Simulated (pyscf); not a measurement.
# Four-centre exchange: `[OH][B]([OH])[OH]` + `[CH4]` → `[OH2]` + `[CH3][B]([OH])[OH]`

Gas phase, singlet surface, charge 0. Bonds broken: O1–B2, C8–H9. Bonds formed: O1–H9, B2–C8. Optimised with ωB97X-D3(BJ)/def2-SVP in PySCF.

Transition state (Å):

```xyz
12

O      0.0583    -1.0847     1.0509
B     -0.8995    -0.2297     0.0956
O     -0.5166    -0.2573    -1.2444
O     -2.2362    -0.5267     0.3908
H     -0.5290    -1.6345     1.5899
H      0.4345    -0.3401    -1.3568
H     -2.6962    -0.7855    -0.4143
C     -0.4735     1.3749     0.8736
H     -0.0790     0.0898     1.2992
H     -1.2958     1.8522     0.3241
H      0.4760     1.8237     0.5435
H     -0.6466     1.6288     1.9349
```

One imaginary mode, 1444i cm⁻¹; descent along it reached the two sides named, in the forms told below.

| bond | change | reactant side (Å) | saddle | product side |
|---|---|---|---|---|
| O1–B2 | breaks | 1.370 | 1.600 | 2.9 |
| C8–H9 | breaks | 1.099 | 1.410 | 3.0 |
| O1–H9 | forms | 2.8 | 1.208 | 0.965 |
| B2–C8 | forms | 3.2 | 1.833 | 1.580 |

Electronic energies relative to the separated reactants (kJ/mol):

| level | barrier | reaction energy | reverse barrier |
|---|---|---|---|
| ωB97X-D3(BJ)/def2-TZVP | 280.9 | +126.6 | 154.3 |
| PBE/def2-TZVP | 256.0 | +124.3 | 131.7 |
| r²SCAN/def2-TZVP | 266.9 | +132.8 | 134.1 |
| B3LYP-D3(BJ)/def2-TZVP | 288.6 | +131.4 | 157.2 |
| PBE0-D3(BJ)/def2-TZVP | 264.3 | +126.1 | 138.2 |
| M06-2X/def2-TZVP | 279.8 | +137.5 | 142.3 |
| ωB97M-D3(BJ)/def2-TZVP | 279.1 | +128.5 | 150.6 |
| HF/def2-TZVP | 381.8 | +147.1 | 234.7 |

With ωB97M-D3(BJ)/def2-TZVP energies and thermal terms (ideal gas, 1 atm, RRHO with modes under 100 cm⁻¹ raised to 100, one conformer, no term for mirror images), in kJ/mol. The methylboronic acid structure keeps a small imaginary mode of 19i cm⁻¹, so its thermal terms are rough and no reaction free energy is given:

```csv
T (K),ΔH‡,ΔG‡,ΔH
298,268.6,305.7,+126.6
600,271.9,342.1,+128.4
900,276.0,376.3,+129.3
1200,280.1,409.2,+129.7
```

On the product side the descent ends in a complex, 17.6 kJ/mol under the separated species and 171.9 kJ/mol under the saddle at ωB97X-D3(BJ)/def2-TZVP. The products may also form a dative adduct at H₃C–B(OH)–OH; it and routes through it were not searched. One saddle was located; it need not be the lowest between these sides.
